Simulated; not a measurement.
Basis-set series for C₂H₃FN₂, SMILES `NC1=NC1F`. The species carries charge 0 and has multiplicity 1. The geometry is a stationary point of PBE0-D4/def2-TZVP. It is one conformer, not always the lowest.

| functional | basis | functions | energy (Eh) | HOMO (eV) | LUMO (eV) |
| --- | --- | --- | --- | --- | --- |
| PBE0-D4 | def2-TZVPP | 197 | -287.11826 | -7.75 | 0.53 |
| PBE0-D4 | def2-QZVPP | 375 | -287.13384 | -7.80 | 0.13 |
| ωB97M-V | def2-TZVPP | 197 | -287.33585 | -10.05 | 1.96 |
| ωB97M-V | def2-QZVPP | 375 | -287.35047 | -10.10 | 1.25 |

Q: Give the rows for def2-SVP. (Best estimate.)

A: Computed: 
```json
{"functional": "PBE0-D4", "basis": "def2-SVP", "functions": "85", "energy (Eh)": "-286.78349", "HOMO (eV)": "-7.54", "LUMO (eV)": "0.91"}
{"functional": "ωB97M-V", "basis": "def2-SVP", "functions": "85", "energy (Eh)": "-286.99089", "HOMO (eV)": "-9.83", "LUMO (eV)": "2.90"}
```

Positive LUMOs are unbound and depend on the basis.

Wall times of runs on this molecule (8 atoms): PBE0-D4/def2-SVP single point, 1.1 s; PBE0-D4/def2-TZVP vibrational analysis, 1.8 min. They ran on 2 threads of Arm Neoverse V1. The hosts were shared, and the program was a development build.
